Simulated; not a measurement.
**Nudged elastic band run: C2H9B**

Input:

```yaml
crystal:
  periodic: [false, false, false]
  atoms:
    - { symbol: B, position_ang: [0.107418, 0.333566, 0.242953] }
    - { symbol: C, position_ang: [0.124334, 0.420491, 1.808646] }
    - { symbol: H, position_ang: [-0.731508, -0.07415, 2.283542] }
    - { symbol: H, position_ang: [1.052426, 0.078911, 2.281437] }
    - { symbol: H, position_ang: [0.014775, 1.490715, 2.059218] }
    - { symbol: C, position_ang: [1.396657, 0.163071, -0.633776] }
    - { symbol: H, position_ang: [1.38962, -0.873362, -1.012912] }
    - { symbol: H, position_ang: [1.387385, 0.794471, -1.531334] }
    - { symbol: H, position_ang: [2.343727, 0.305041, -0.100736] }
    - { symbol: H, position_ang: [-0.952622, 0.42057, -0.320497] }
    - { symbol: H, position_ang: [-0.563286, -2.962397, 0.321774] }
    - { symbol: H, position_ang: [-0.444627, -2.669027, 0.993785] }
basis:
  gaussian: { orbitals: "6-31G*" }
hamiltonian:
  xc: b3lyp
  dispersion: d4
neb:
  order_check: false
  images: 5
  f_tol: 0.05
  max_iterations: 60
  initial_path: linear
  final_atoms:
    - { symbol: B, position_ang: [-0.12558354, -0.42356421, -0.73491608] }
    - { symbol: C, position_ang: [0.00512505, -0.22036607, 2.45946636] }
    - { symbol: H, position_ang: [-0.49010806, -0.21983408, 3.43504916] }
    - { symbol: H, position_ang: [1.08711362, -0.30556753, 2.59492582] }
    - { symbol: H, position_ang: [-0.22566891, 0.71309508, 1.93798256] }
    - { symbol: C, position_ang: [1.38230746, -0.03890679, -0.85602137] }
    - { symbol: H, position_ang: [2.07314381, -0.75853269, -0.40342366] }
    - { symbol: H, position_ang: [1.59559631, -0.05705414, -1.94160411] }
    - { symbol: H, position_ang: [1.62767139, 0.97284219, -0.5160805] }
    - { symbol: H, position_ang: [-0.98374027, 0.41153228, -0.77193657] }
    - { symbol: H, position_ang: [-0.46460401, -1.57239117, -0.68856142] }
    - { symbol: H, position_ang: [-0.35695385, -1.07335286, 1.87721982] }
```

Command:

```bash
$ dft run input.yaml --threads 1 --pin off --max-ram 2048MiB --backend cpu --events-out ev --progress --plain --runs-dir out
```

Output, in part (warnings, iteration lines, the closing report on the highest movable image, with atoms numbered from 0):

```
NEB end point (image 0): max|allowed force component| = 2.306e-2 eV/Å (the criterion of neb.relax_end_points is 1.000e-2)
NEB end point (image 6): max|allowed force component| = 2.506e-2 eV/Å (the criterion of neb.relax_end_points is 1.000e-2)
NEB iter   1: max|band force component| = 7.686e0 eV/Å  barrier→ = 7.8001 eV  barrier← = 8.0729 eV  Δτ_max = 0.2000 Å  (165 SCF iters)
NEB iter   2: max|band force component| = 3.326e0 eV/Å  barrier→ = 4.7674 eV  barrier← = 5.0402 eV  Δτ_max = 0.2000 Å  (135 SCF iters)
NEB iter   3: max|band force component| = 6.073e0 eV/Å  barrier→ = 3.3626 eV  barrier← = 3.6354 eV  Δτ_max = 0.1011 Å  (132 SCF iters)
NEB iter   4: max|band force component| = 2.754e0 eV/Å  barrier→ = 2.4658 eV  barrier← = 2.7385 eV  Δτ_max = 0.2000 Å  (124 SCF iters)
NEB iter   5: max|band force component| = 2.710e0 eV/Å  barrier→ = 1.7032 eV  barrier← = 1.9760 eV  Δτ_max = 0.2000 Å  (123 SCF iters)
NEB iter   6: max|band force component| = 1.721e0 eV/Å  barrier→ = 1.1940 eV  barrier← = 1.4668 eV  Δτ_max = 0.1980 Å  (116 SCF iters)
NEB iter   7: max|band force component| = 1.206e0 eV/Å  barrier→ = 0.8432 eV  barrier← = 1.1160 eV  Δτ_max = 0.0980 Å  (116 SCF iters)
NEB iter   8: max|band force component| = 6.957e-1 eV/Å  barrier→ = 0.6456 eV  barrier← = 0.9183 eV  CI = image 3  Δτ_max = 0.2000 Å  (113 SCF iters)
NEB iter   9: max|band force component| = 8.645e-1 eV/Å  barrier→ = 0.9152 eV  barrier← = 1.1880 eV  CI = image 3  Δτ_max = 0.1421 Å  (119 SCF iters)
NEB iter  10: max|band force component| = 1.907e0 eV/Å  barrier→ = 1.1277 eV  barrier← = 1.4005 eV  CI = image 3  Δτ_max = 0.0685 Å  (115 SCF iters)
NEB iter  11: max|band force component| = 1.178e0 eV/Å  barrier→ = 1.0785 eV  barrier← = 1.3513 eV  CI = image 3  Δτ_max = 0.0411 Å  (111 SCF iters)
NEB iter  12: max|band force component| = 1.960e-1 eV/Å  barrier→ = 1.0292 eV  barrier← = 1.3019 eV  CI = image 3  Δτ_max = 0.0597 Å  (109 SCF iters)
NEB iter  13: max|band force component| = 7.896e-2 eV/Å  barrier→ = 1.0255 eV  barrier← = 1.2983 eV  CI = image 3  Δτ_max = 0.0674 Å  (107 SCF iters)
NEB iter  14: max|band force component| = 6.297e-2 eV/Å  barrier→ = 1.0225 eV  barrier← = 1.2953 eV  CI = image 3  Δτ_max = 0.1002 Å  (111 SCF iters)
NEB iter  15: max|band force component| = 2.362e-1 eV/Å  barrier→ = 1.0204 eV  barrier← = 1.2932 eV  CI = image 3  Δτ_max = 0.0503 Å  (108 SCF iters)
NEB iter  16: max|band force component| = 2.153e-1 eV/Å  barrier→ = 1.0201 eV  barrier← = 1.2929 eV  CI = image 3  Δτ_max = 0.0504 Å  (111 SCF iters)
NEB iter  17: max|band force component| = 1.228e-1 eV/Å  barrier→ = 1.0201 eV  barrier← = 1.2929 eV  CI = image 3  Δτ_max = 0.0501 Å  (106 SCF iters)
NEB iter  18: max|band force component| = 6.850e-2 eV/Å  barrier→ = 1.0201 eV  barrier← = 1.2928 eV  CI = image 3  Δτ_max = 0.0504 Å  (104 SCF iters)
NEB iter  19: max|band force component| = 2.439e-2 eV/Å  barrier→ = 1.0201 eV  barrier← = 1.2928 eV  CI = image 3  Δτ_max = 0.0000 Å  (211 SCF iters)
Total energy: -2895.97538634 eV, -106.4251324853 hartree
Atom 0 at    -0.086973    -0.189270     0.109630 Å, force    -0.001361    -0.000732     0.003089 eV/Å
Atom 1 at     0.109384    -0.256833     1.876309 Å, force    -0.000456    -0.000125    -0.002543 eV/Å
Atom 2 at    -0.790203    -0.406214     2.481557 Å, force    -0.000033     0.000401     0.000147 eV/Å
Atom 3 at     0.917919    -0.890875     2.256162 Å, force    -0.000070     0.000003     0.000083 eV/Å
Atom 4 at     0.422132     0.783263     1.995192 Å, force     0.000242     0.000155     0.000399 eV/Å
Atom 5 at     1.329521     0.060130    -0.583374 Å, force     0.000661     0.000859    -0.000215 eV/Å
Atom 6 at     2.086777    -0.682976    -0.300845 Å, force    -0.000291    -0.000496     0.000095 eV/Å
Atom 7 at     1.255180     0.049039    -1.677165 Å, force    -0.000356    -0.000256     0.000178 eV/Å
Atom 8 at     1.726958     1.044668    -0.301194 Å, force     0.000432    -0.000437    -0.000010 eV/Å
Atom 9 at    -1.053132     0.489992    -0.079823 Å, force    -0.000622    -0.000175    -0.000221 eV/Å
Atom 10 at    -0.500067    -1.370205    -0.211258 Å, force     0.000648     0.000520    -0.000436 eV/Å
Atom 11 at    -0.293197    -1.202820     0.826910 Å, force     0.001206     0.000283    -0.000567 eV/Å
Dipole moment:     0.015556    -0.185503     0.272652 e Å
```

The forces met the threshold. Another band between the same ends (5 images) ends at a top of the same energy, where a vibrational analysis finds 1 clearly imaginary mode. The orbitals stay closed-shell, which can raise the energy where a bond breaks towards radicals; this wasn't checked here.

Final band (atoms are numbered from 1 in the order of the input):

```
image  path coordinate (Å)  energy (eV)  B1–C2 (Å)  H11–H12 (Å)  B1–H11 (Å)
    0                 0.00         0.00       1.57         0.74        3.36
    1                 1.48         0.01       1.57         0.74        3.24
    2                 2.95         0.05       1.57         0.74        2.49
    3                 4.43         1.02       1.78         1.07        1.29
    4                 5.27        -0.01       2.40         1.75        1.20
    5                 6.10        -0.25       2.96         2.27        1.20
    6                 6.94        -0.27       3.20         2.62        1.20
```

Time of the run: 88 s on 1 thread of AMD EPYC 9R45 96-Core Processor (Zen 5) (shared host), peak memory 0.14 GiB.
